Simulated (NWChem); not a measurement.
## Correlation energy of acetic acid (C₂H₄O₂)

SMILES: CC(=O)O
```xyz
8

C      1.3480     0.3505     0.0000
C     -0.0703    -0.1359     0.0000
O     -0.9451     0.8829     0.0000
O     -0.4204    -1.2855     0.0000
H      2.0306    -0.5058     0.0000
H      1.5274     0.9785    -0.8848
H      1.5274     0.9785     0.8848
H     -1.8277     0.4815     0.0000
```
Charge 0, spin multiplicity 1.

Program: NWChem. Structure: optimised with PBE0/def2-SVP, a minimum by its harmonic frequencies. It is one conformer; others weren't searched.

Basis set: 6-311G**. Each correlation energy counts from its own Hartree-Fock reference.

The correlated methods keep 4 core orbitals frozen. The Pople sets run with spherical d functions. Coupled-cluster values serve here as a point of comparison, not as the truth.

Question: Order these methods by the correlation energy they give, lowest first: SCS-MP2, CCSD(T), CR-CCSD(T), MP2, CR-CCSD[T].

Answer: CCSD(T) (-726.0 mHa), CR-CCSD[T] (-721.0 mHa), CR-CCSD(T) (-719.7 mHa), MP2 (-680.5 mHa), SCS-MP2 (-663.9 mHa)
